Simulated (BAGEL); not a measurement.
# CH5AlS (AlH2(SMe)) at B3LYP/cc-pVDZ (density fitting with qzvpp-jkfit)

Aim: the energy change on altering one bond length of CH5AlS (AlH2(SMe)) at B3LYP/cc-pVDZ (density fitting with qzvpp-jkfit), from 2 runs. 

The results are computed with BAGEL 1.2.2.

## 1. Starting point

CH5AlS has 8 atoms, charge 0, and is taken as a singlet. SMILES: `[H][Al]([H])[S]C`. The shape comes from GFN2-xTB, which is rough for such elements, and wasn't checked as a minimum. This is one conformer, not always the lowest.

Bond lengths: Al1–S4 2.187 Å, S4–C5 1.850 Å, Al1–H2 1.539 Å, Al1–H3 1.538 Å, C5–H6 1.085 Å, C5–H7 1.085 Å, C5–H8 1.085 Å. Angles: Al1–S4–C5 103.0°, H2–Al1–S4 120.8°, H3–Al1–S4 120.9°, S4–C5–H6 110.4°, S4–C5–H7 105.8°, S4–C5–H8 110.1°, H2–Al1–H3 118.3°, H6–C5–H7 109.9°, H6–C5–H8 110.6°, H7–C5–H8 109.9°.

## 2. The energy at B3LYP/cc-pVDZ (density fitting with qzvpp-jkfit)

Input file input.json:

```json
{ "bagel": [

{
  "title": "molecule",
  "basis": "cc-pvdz.json",
  "df_basis": "qzvpp-jkfit",
  "angstrom": true,
  "geometry": [
    { "atom": "Al", "xyz": [    0.658690,    1.222840,   -1.063900 ] },
    { "atom": "H", "xyz": [    2.196830,    1.209960,   -1.025640 ] },
    { "atom": "H", "xyz": [   -0.057820,    2.582300,   -1.130220 ] },
    { "atom": "S", "xyz": [   -0.477270,   -0.645380,   -1.004360 ] },
    { "atom": "C", "xyz": [   -0.560570,   -1.025390,    0.803810 ] },
    { "atom": "H", "xyz": [    0.438490,   -1.084330,    1.223620 ] },
    { "atom": "H", "xyz": [   -1.051480,   -1.989960,    0.880350 ] },
    { "atom": "H", "xyz": [   -1.146870,   -0.270040,    1.316340 ] }
  ]
},
{
  "title": "ks",
  "xc_func": "b3lyp"
},
{
  "title": "print",
  "file": "orbitals.molden",
  "orbitals": true
}

]}
```

The basis set cc-pVDZ is read from a file made from the Basis Set Exchange's data (not shown).

Run with:

```console
BAGEL_NUM_THREADS=1 BAGEL input.json > input.out
```

The program printed:

```text
* using 1 threads per process

  ===============================================================
  ===============================================================

  *** Geometry ***

  { "atom" : "Al", "xyz" : [      1.244744,      2.310833,     -2.010480 ] },
  { "atom" : "H", "xyz" : [      4.151407,      2.286493,     -1.938179 ] },
  { "atom" : "H", "xyz" : [     -0.109264,      4.879840,     -2.135806 ] },
  { "atom" : "S", "xyz" : [     -0.901910,     -1.219591,     -1.897965 ] },
  { "atom" : "C", "xyz" : [     -1.059324,     -1.937706,      1.518981 ] },
  { "atom" : "H", "xyz" : [      0.828626,     -2.049087,      2.312307 ] },
  { "atom" : "H", "xyz" : [     -1.987009,     -3.760479,      1.663620 ] },
  { "atom" : "H", "xyz" : [     -2.167270,     -0.510302,      2.487522 ] },

  Number of auxiliary basis functions:      421

  Since a DF basis is specified, we compute 2- and 3-index integrals:
    o Being stored without compression. Storage requirement is 0.019 GB

  Number of basis functions:       75
  Number of electrons      :       40

    * METHOD: MOLECULE                             0.17

  *** Kohn-Sham DFT ***

    * Removing 13663 points whose weight is below 1.00e-10
    * Grid points: 105585

  === Nuclear Repulsion ===
   133.4464279885

       - DIIS with orbital gradients will be used.

  === KS iteration (b3lyp / cc-pvdz.json) ===
      0       -652.51155040          0.09213304           0.29
      1       -663.36942535          0.11852229           0.28
      2       -650.14266106          0.11385489           0.27
      3       -674.01931774          0.08033488           0.27
      4       -678.65147902          0.06452206           0.27
      5       -681.41397437          0.02594316           0.28
      6       -681.75178977          0.00755470           0.28
      7       -681.77151735          0.00297631           0.28
      8       -681.77678176          0.00113023           0.28
      9       -681.77756795          0.00011005           0.28
     10       -681.77757529          0.00002260           0.27
     11       -681.77757557          0.00000932           0.27
     12       -681.77757562          0.00000202           0.29
     13       -681.77757563          0.00000056           0.28
     14       -681.77757563          0.00000017           0.28
     15       -681.77757563          0.00000004           0.28
     16       -681.77757563          0.00000004           0.28
     17       -681.77757563          0.00000001           0.28
    * SCF iteration converged.

    * Permanent dipole moment:
           (   -0.071068,    -0.042618,    -0.527352) a.u.

    * METHOD: KS                                   5.58

    * METHOD: PRINT                                0.02

  ===============================================================
```

It took 6 s on 1 thread of Arm Neoverse V1, shared host; peak memory 0.38 GiB.

## 3. The distorted shape, same level

Input file input.json:

```json
{ "bagel" : [

{
  "title" : "molecule",
  "basis" : "cc-pvdz.json",
  "df_basis" : "qzvpp-jkfit",
  "angstrom" : true,
  "geometry" : [
    { "atom" : "Al", "xyz" : [       0.725331,       1.526851,      -2.510451 ] },
    { "atom" : "H", "xyz" : [       2.263471,       1.513971,      -2.472191 ] },
    { "atom" : "H", "xyz" : [       0.008821,       2.886311,      -2.576771 ] },
    { "atom" : "S", "xyz" : [      -0.410629,      -0.341369,      -2.450911 ] },
    { "atom" : "C", "xyz" : [      -0.560570,      -1.025390,       0.803810 ] },
    { "atom" : "H", "xyz" : [       0.438490,      -1.084330,       1.223620 ] },
    { "atom" : "H", "xyz" : [      -1.051480,      -1.989960,       0.880350 ] },
    { "atom" : "H", "xyz" : [      -1.146870,      -0.270040,       1.316340 ] }
  ]
},

{
  "title" : "ks",
  "xc_func" : "b3lyp"
},

{
  "title" : "print",
  "file" : "orbitals.molden",
  "orbitals" : true
}

]}
```

The basis set cc-pVDZ is read from a file made from the Basis Set Exchange's data (not shown).

Run with:

```console
BAGEL_NUM_THREADS=1 BAGEL input.json > input.out
```

The program printed:

```text
* using 1 threads per process

  ===============================================================
  ===============================================================

  *** Geometry ***

  { "atom" : "Al", "xyz" : [      1.370677,      2.885330,     -4.744065 ] },
  { "atom" : "H", "xyz" : [      4.277340,      2.860991,     -4.671764 ] },
  { "atom" : "H", "xyz" : [      0.016669,      5.454337,     -4.869391 ] },
  { "atom" : "S", "xyz" : [     -0.775976,     -0.645094,     -4.631551 ] },
  { "atom" : "C", "xyz" : [     -1.059324,     -1.937706,      1.518981 ] },
  { "atom" : "H", "xyz" : [      0.828626,     -2.049087,      2.312307 ] },
  { "atom" : "H", "xyz" : [     -1.987009,     -3.760479,      1.663620 ] },
  { "atom" : "H", "xyz" : [     -2.167270,     -0.510302,      2.487522 ] },

  Number of auxiliary basis functions:      421

  Since a DF basis is specified, we compute 2- and 3-index integrals:
    o Being stored without compression. Storage requirement is 0.019 GB

  Number of basis functions:       75
  Number of electrons      :       40

    * METHOD: MOLECULE                             0.16

  *** Kohn-Sham DFT ***

    * Removing 11994 points whose weight is below 1.00e-10
    * Grid points: 107254

  === Nuclear Repulsion ===
   111.8253340894

       - DIIS with orbital gradients will be used.

  === KS iteration (b3lyp / cc-pvdz.json) ===
      0       -640.08645577          0.05714098           0.31
      1       -519.91412537          0.14128046           0.28
      2       -598.70901127          0.05222845           0.29
      3       -634.56834738          0.12622807           0.29
      4       -656.42751872          0.08802936           0.28
      5       -659.89171257          0.07447160           0.28
      6       -668.69778832          0.06811096           0.28
      7       -660.99475683          0.07419909           0.28
      8       -640.04184156          0.08344093           0.29
      9       -673.25615635          0.06351700           0.28
     10       -677.19237757          0.04408813           0.28
     11       -679.38024193          0.04438424           0.28
     12       -679.90942208          0.04401099           0.28
     13       -679.42672305          0.04807575           0.28
     14       -681.51697659          0.01255426           0.28
     15       -681.55246442          0.01395427           0.28
     16       -681.52994804          0.01480650           0.28
     17       -681.58629961          0.01133957           0.29
     18       -681.60720926          0.00962360           0.29
     19       -681.59657997          0.01061696           0.28
     20       -681.65063540          0.00161002           0.29
     21       -681.65100254          0.00141828           0.29
     22       -681.65218018          0.00020178           0.28
     23       -681.65221166          0.00004760           0.28
     24       -681.65221630          0.00002848           0.28
     25       -681.65222076          0.00001199           0.28
     26       -681.65222153          0.00000441           0.29
     27       -681.65222157          0.00000393           0.29
     28       -681.65222158          0.00000373           0.29
     29       -681.65222158          0.00000093           0.29
     30       -681.65222158          0.00000031           0.28
     31       -681.65222158          0.00000011           0.28
     32       -681.65222158          0.00000007           0.27
     33       -681.65222158          0.00000002           0.28
     34       -681.65222158          0.00000002           0.28
     35       -681.65222158          0.00000001           0.28
     36       -681.65222158          0.00000000           0.28
    * SCF iteration converged.

    * Permanent dipole moment:
           (    0.064995,     0.262201,    -1.303740) a.u.

    * METHOD: KS                                  11.07

    * METHOD: PRINT                                0.02

  ===============================================================
```

Wall time 11 s (1 thread of Arm Neoverse V1, shared host); peak memory 0.39 GiB.

## 4. Results

At B3LYP/cc-pVDZ (density fitting with qzvpp-jkfit):

```
                                                         quantity          value
                                        first shape: total energy  -681.77758 Eh
                                       first shape: dipole moment         1.36 D
                                         first shape: HOMO energy       -6.32 eV
                                         first shape: LUMO energy       -2.03 eV
                                       first shape: HOMO–LUMO gap        4.28 eV
                                    distorted shape: total energy  -681.65222 Eh
                                   distorted shape: dipole moment         3.38 D
                                     distorted shape: HOMO energy       -6.30 eV
                                     distorted shape: LUMO energy       -4.95 eV
                                   distorted shape: HOMO–LUMO gap        1.35 eV
energy change with the S4–C5 bond stretched from 1.850 to 3.329 Å       3.411 eV
```

One bond (distorted shape) is far stretched, which a spin-restricted single reference describes badly; a broken-symmetry solution may lie lower. With the S4–C5 bond stretched from 1.850 to 3.329 Å the energy rises by 3.41 eV (79 kcal/mol). The first shape isn't relaxed at this level, so the change isn't measured from a minimum. A restricted reference can't describe the breaking bond well at this length.
